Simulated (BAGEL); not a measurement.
**FCI/STO-3G (density fitting with cc-pvqz-jkfit) run of NH3 (ammonia)**

Aim: the vertical singlet–triplet gap of NH3 (ammonia) at FCI/STO-3G (density fitting with cc-pvqz-jkfit), from 2 runs. 

The calculation is run with BAGEL 1.2.2.

4 further runs of the same task are left out: 4 set aside as unsound or not needed.

## 1. The structure to begin with

NH3 has 4 atoms, charge 0, and is taken as a singlet. SMILES: `N`. Geometry: relaxed at PBE0-D4/def2-TZVP.

Bond lengths: N1–H2 1.013 Å, N1–H3 1.013 Å, N1–H4 1.013 Å. Angles: H2–N1–H3 107.1°, H2–N1–H4 107.1°, H3–N1–H4 107.1°.

## 2. A single-point energy at FCI/STO-3G (density fitting with cc-pvqz-jkfit)

input.json reads:

```json
{ "bagel" : [

{
  "title" : "molecule",
  "basis" : "sto-3g",
  "df_basis" : "cc-pvqz-jkfit",
  "angstrom" : true,
  "geometry" : [
    { "atom" : "N", "xyz" : [   -0.069910,    0.249470,    0.110930 ] },
    { "atom" : "H", "xyz" : [    0.490470,   -0.301820,    0.749180 ] },
    { "atom" : "H", "xyz" : [   -0.887480,   -0.301940,   -0.118910 ] },
    { "atom" : "H", "xyz" : [    0.466920,    0.354280,   -0.741200 ] }
  ]
},
{
  "title" : "hf"
},
{
  "title" : "fci",
  "nstate" : 1,
  "ncore" : 1
}

]}
```

Run with:

```bash
BAGEL_NUM_THREADS=1 BAGEL input.json > input.out
```

The log of the run:

```text
* using 1 threads per process

  ===============================================================
  ===============================================================

  *** Geometry ***

  { "atom" : "N", "xyz" : [     -0.132111,      0.471430,      0.209627 ] },
  { "atom" : "H", "xyz" : [      0.926854,     -0.570357,      1.415745 ] },
  { "atom" : "H", "xyz" : [     -1.677094,     -0.570584,     -0.224707 ] },
  { "atom" : "H", "xyz" : [      0.882351,      0.669492,     -1.400665 ] },

  Number of auxiliary basis functions:      259

  Since a DF basis is specified, we compute 2- and 3-index integrals:
    o Being stored without compression. Storage requirement is 0.000 GB

  Number of basis functions:        8
  Number of electrons      :       10

    * METHOD: MOLECULE                             0.04

  *** RHF ***

  === Nuclear Repulsion ===
    11.9495390114

      * DIIS with orbital gradients will be used.

  === RHF iteration (sto-3g) ===
      0        -55.43963575          0.02605153           0.00
      1        -55.45338571          0.00455829           0.00
      2        -55.45393671          0.00114192           0.00
      3        -55.45402024          0.00014687           0.00
      4        -55.45402175          0.00000846           0.00
      5        -55.45402175          0.00000009           0.00
      6        -55.45402175          0.00000000           0.00
    * SCF iteration converged.

    * Permanent dipole moment:
           (   -0.172708,     0.616336,     0.274057) a.u.

    * METHOD: HF                                   0.02

  ---------------------------
        FCI calculation
  ---------------------------

  Performs exactly the same way as Knowles & Handy 1984 CPL

  o alpha-beta strings
      length:            70
  o size of the space
      determinant space:  1225
      spin-adapted space: 490

  o single displacement lists (alpha)
      length:           560
  o single displacement lists (beta)
      length:           560

     guess   0:   closed 1111...              open .......

  === FCI iteration ===

      0  0       -55.45402175     1.03e-02      0.00
      1  0       -55.51551745     2.70e-03      0.00
      2  0       -55.51869883     5.73e-04      0.00
      3  0       -55.51882689     1.30e-04      0.00
      4  0       -55.51883450     2.72e-05      0.00
      5  0       -55.51883485     5.87e-06      0.00
      6  0       -55.51883487     1.21e-06      0.00
      7  0       -55.51883487     2.75e-07      0.00
      8  0       -55.51883487     5.74e-08      0.00
      9  0       -55.51883487     1.48e-08      0.00
     10  0       -55.51883487     2.56e-09      0.00
     11  0       -55.51883487     5.66e-10      0.00
     12  0       -55.51883487     1.17e-10      0.00
     13  0 *     -55.51883487     2.07e-11      0.00

     * ci vector, state   0, <S^2> = 0.0000
       2222...    -0.9829686862
       22.2.2.     0.0701837455
       2.22..2     0.0701816851

    * METHOD: FCI                                  0.01

  ===============================================================
```

Wall time 0.18 s (1 thread of Arm Neoverse V1, shared host).

## 3. The triplet, same level

fci.json reads:

```json
{ "bagel" : [

{
  "title" : "molecule",
  "basis" : "sto-3g",
  "df_basis" : "cc-pvqz-jkfit",
  "angstrom" : true,
  "geometry" : [
    { "atom" : "N", "xyz" : [      -0.069910,       0.249470,       0.110930 ] },
    { "atom" : "H", "xyz" : [       0.490470,      -0.301820,       0.749180 ] },
    { "atom" : "H", "xyz" : [      -0.887480,      -0.301940,      -0.118910 ] },
    { "atom" : "H", "xyz" : [       0.466920,       0.354280,      -0.741200 ] }
  ]
},

{
  "title" : "hf"
},

{
  "title" : "fci",
  "nstate" : 1,
  "ncore" : 1,
  "nspin" : 2
}

]}
```

Run with:

```bash
BAGEL_NUM_THREADS=1 BAGEL fci.json > fci.out
```

The log of the run:

```text
* using 1 threads per process

  ===============================================================
  ===============================================================

  *** Geometry ***

  { "atom" : "N", "xyz" : [     -0.132111,      0.471430,      0.209627 ] },
  { "atom" : "H", "xyz" : [      0.926854,     -0.570357,      1.415745 ] },
  { "atom" : "H", "xyz" : [     -1.677094,     -0.570584,     -0.224707 ] },
  { "atom" : "H", "xyz" : [      0.882351,      0.669492,     -1.400665 ] },

  Number of auxiliary basis functions:      259

  Since a DF basis is specified, we compute 2- and 3-index integrals:
    o Being stored without compression. Storage requirement is 0.000 GB

  Number of basis functions:        8
  Number of electrons      :       10

    * METHOD: MOLECULE                             0.04

  *** RHF ***

  === Nuclear Repulsion ===
    11.9495390114

      * DIIS with orbital gradients will be used.

  === RHF iteration (sto-3g) ===
      0        -55.43963575          0.02605153           0.00
      1        -55.45338571          0.00455829           0.00
      2        -55.45393671          0.00114192           0.00
      3        -55.45402024          0.00014687           0.00
      4        -55.45402175          0.00000846           0.00
      5        -55.45402175          0.00000009           0.00
      6        -55.45402175          0.00000000           0.00
    * SCF iteration converged.

    * Permanent dipole moment:
           (   -0.172708,     0.616336,     0.274057) a.u.

    * METHOD: HF                                   0.02

  ---------------------------
        FCI calculation
  ---------------------------

  Performs exactly the same way as Knowles & Handy 1984 CPL

  o alpha-beta strings
      length:            56
  o size of the space
      determinant space:  735
      spin-adapted space: 588

  o single displacement lists (alpha)
      length:           315
  o single displacement lists (beta)
      length:           525

     guess   0:   closed 111....              open ...11..

  === FCI iteration ===

      0  0       -54.95721359     1.31e-02      0.00
      1  0       -55.03341645     4.33e-03      0.00
      2  0       -55.04054568     1.08e-03      0.00
      3  0       -55.04107628     3.67e-04      0.00
      4  0       -55.04114840     1.39e-04      0.00
      5  0       -55.04115556     3.02e-05      0.00
      6  0       -55.04115589     1.02e-05      0.00
      7  0       -55.04115593     2.93e-06      0.00
      8  0       -55.04115593     7.77e-07      0.00
      9  0       -55.04115593     2.34e-07      0.00
     10  0       -55.04115593     1.97e-07      0.00
     11  0       -55.04115593     8.51e-08      0.00
     12  0       -55.04115593     2.18e-08      0.00
     13  0       -55.04115593     5.54e-09      0.00
     14  0       -55.04115593     1.38e-09      0.00
     15  0       -55.04115593     3.62e-10      0.00
     16  0       -55.04115593     1.09e-10      0.00
     17  0 *     -55.04115593     5.42e-11      0.00

     * ci vector, state   0, <S^2> = 2.0000
       222aa..     0.9627727921
       a222a..     0.0813333447
       2a22..a    -0.0802410445
       22a2.a.     0.0802390313
       22.aa2.    -0.0691946151
       2.2aa.2    -0.0691924084
       2a2aa.b    -0.0646093375
       22aaab.     0.0646035958
       22baaa.     0.0528428293
       2b2aa.a    -0.0528422690
       22aa.ba     0.0511691177
       2a2a.2.    -0.0511687742
       22aa.ab     0.0511687168
       2a2a..2     0.0511673253

    * METHOD: FCI                                  0.01

  ===============================================================
```

Wall time 0.18 s (1 thread of Arm Neoverse V1, shared host).

## 4. What came out

Level: FCI/STO-3G (density fitting with cc-pvqz-jkfit), 1 core orbital frozen.

| quantity | value |
| --- | --- |
| singlet: total energy | -55.51883 Eh |
| triplet: total energy | -55.04116 Eh |
| vertical energy of the triplet above the singlet | 12.998 eV |

In words: At this shape the triplet lies 13.00 eV (1254 kJ/mol) above the singlet. In a minimal basis such a difference can be off by several eV, whatever the method.
